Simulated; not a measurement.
A nudged elastic band was laid between two geometries of BH₄NO (7 atoms, charge 0, multiplicity 1).

Level of theory: RKS BHLYP-D4/def2-SVP.

```
movable images  : 5
climbing image  : yes
spring          : 5.0 eV/Å²
optimiser       : quadratic models (default)
start path      : through a guess of the saddle point
force threshold : 0.03 eV/Å
iteration limit : 60
end points      : relaxed
```

Image 0:

```xyz
7
Properties=species:S:1:pos:R:3
B 0.088 -0.243 0.098
H 0.018 -0.611 1.244
O 1.290 -0.078 -0.519
H 2.032 -0.278 0.040
N -1.083 0.018 -0.613
H -1.997 -0.086 -0.215
H -1.075 0.325 -1.569
```

Image 6:

```xyz
7
Properties=species:S:1:pos:R:3
B -1.679 -1.509 -0.650
H 1.423 -0.027 1.156
O 1.332 0.314 0.267
H 1.952 -0.192 -0.257
N -1.349 -0.192 -0.679
H -1.979 0.528 -0.999
H -0.427 0.125 -0.370
```

Q: What changes between the two ends?

A: Bonds broken: B1–H2, B1–O3. Bonds formed: H2–O3. BH4NO becomes BH2N + H2O.

Q: What energy profile does the band end with?

A: The forces met the threshold. The highest image is number 2 of 0 to 6, 5.00 eV above the first end and 0.58 eV above the last; the last end lies 4.42 eV above the first. Neighbouring images differ by up to 4.0 eV, so the band resolves the path poorly. A vibrational analysis at the climbing image gives one clearly imaginary mode, 1335i cm⁻¹: a first-order saddle point. The orbitals stay closed-shell, which can raise the energy where a bond breaks towards radicals; this wasn't checked here.

```json
{"image": "0", "path coordinate (Å)": "0.00", "energy (eV)": "0.00", "B1–H2 (Å)": "1.21", "B1–O3 (Å)": "1.36", "H2–O3 (Å)": "2.24"}
{"image": "1", "path coordinate (Å)": "0.90", "energy (eV)": "0.96", "B1–H2 (Å)": "1.19", "B1–O3 (Å)": "1.38", "H2–O3 (Å)": "1.97"}
{"image": "2", "path coordinate (Å)": "1.79", "energy (eV)": "5.00", "B1–H2 (Å)": "1.44", "B1–O3 (Å)": "1.67", "H2–O3 (Å)": "1.12"}
{"image": "3", "path coordinate (Å)": "2.48", "energy (eV)": "4.54", "B1–H2 (Å)": "2.05", "B1–O3 (Å)": "2.33", "H2–O3 (Å)": "0.97"}
{"image": "4", "path coordinate (Å)": "3.17", "energy (eV)": "4.45", "B1–H2 (Å)": "2.57", "B1–O3 (Å)": "2.80", "H2–O3 (Å)": "0.96"}
{"image": "5", "path coordinate (Å)": "3.86", "energy (eV)": "4.43", "B1–H2 (Å)": "3.18", "B1–O3 (Å)": "3.22", "H2–O3 (Å)": "0.96"}
{"image": "6", "path coordinate (Å)": "4.55", "energy (eV)": "4.42", "B1–H2 (Å)": "3.88", "B1–O3 (Å)": "3.64", "H2–O3 (Å)": "0.96"}
```

Q: What is the geometry of the highest image?

A: 
```xyz
7
Properties=species:S:1:pos:R:3
B -0.372 -0.319 0.449
H 0.900 -0.208 1.105
O 1.179 0.207 0.107
H 1.643 -0.507 -0.344
N -1.147 -0.118 -0.668
H -2.125 -0.348 -0.684
H -0.804 0.341 -1.499
```

Time of the run: 3 min on 1 thread of Arm Neoverse V1, with other jobs on the host, peak memory 0.11 GiB.
